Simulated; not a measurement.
We consider antifluorite Na2Se, described by PBE0 (plane waves, PAW).

Run with plane-wave cutoff 460 eV, 6×6×6 k mesh, Fermi–Dirac smearing 0.01 eV, scalar-relativistic PAW data made under PBE.

A third-order Birch–Murnaghan fit to the energies gives V0 = 26.200 Å³/atom, B0 = 25.6 GPa, B′ = 4.3.

```csv
V (Å³/atom),P (GPa)
24.890,?
25.545,?
26.009,?
26.855,?
27.510,-1.130
```

Q: Estimate the withheld pressures from this fit; the answers are the runs' own values.

A: 
- 24.890, P (GPa): 1.464
- 25.545, P (GPa): 0.682
- 26.009, P (GPa): 0.188
- 26.855, P (GPa): -0.604

The formula P = (3/2) B0 (x^(7/3) − x^(5/3)) [1 + (3/4)(B′ − 4)(x^(2/3) − 1)] with x = V0/V meets the computed pressures within 0.01 GPa when these rounded values are put in.

The computed numbers hold no vibrational or temperature effects.
